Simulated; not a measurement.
CHF₂, charge -1, singlet, geometry from GFN2-xTB of the parent state (a state made from the parent by changing its charge) (a gas-phase anion, which may not be bound at this level); B3LYP/def2-SVP.

Here is a job for the program.
Input:
```yaml
crystal:
  periodic: [false, false, false]
  atoms:
    - {symbol: C, position_ang: [0.06401414, -0.00053804, 0.50038755]}
    - {symbol: F, position_ang: [-0.08071573, 1.09566547, -0.23113025]}
    - {symbol: F, position_ang: [-0.06029074, -1.09592016, -0.23609971]}
    - {symbol: H, position_ang: [0.88497342, 0.00552047, 1.20274435]}
basis:
  gaussian:
    orbitals: def2-SVP
hamiltonian:
  xc: b3lyp
total_charge: -1
```

Problem. What does the program print? Leave out banner, timings and long lists.

Solution. 
```
Functional definition: B3LYP
458 factors; integrals over basis functions are off by at most 1.3e-3 eV
mean field evaluation 1: about -6476.2809 eV, gradient 3.3e1 eV
mean field evaluation 2: about -6475.9619 eV, gradient 3.9e1 eV
mean field evaluation 4: about -6478.2676 eV, gradient 8.0e-1 eV
mean field evaluation 8: about -6478.2635 eV, gradient 2.5e-2 eV
mean field evaluation 16: about -6478.2635 eV, gradient 2.2e-5 eV
mean field -6478.26352858 eV, -238.0717935505 hartree, gradient 2.2e-5 eV, S^2 0.000000; 0 other end points of the search recorded, 0 dependent functions left out
reference -6478.26366885 eV, -238.0717987055 hartree; 13, 13 occupied and 34, 34 virtual orbitals, 458 factors
Total energy: -6478.26366885 eV, -238.0717987055 hartree
```
